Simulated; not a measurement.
We consider fcc Ni, described by PBE (PAW).

Run with plane-wave cutoff 500 eV, 22×22×1 k mesh (along the axes of the cell as run), Fermi–Dirac smearing 0.1 eV, scalar-relativistic PAW data made under PBE.

Task: Give the computed surface energy of the (100) face and work function of the (100) face.

Result: 
- surface energy of the (100) face = 2.25 J/m²
- work function of the (100) face = 4.90 eV

The slab of 8 atoms is relaxed and unreconstructed.

Computed values are for the static lattice.

The program is a first-principles code.
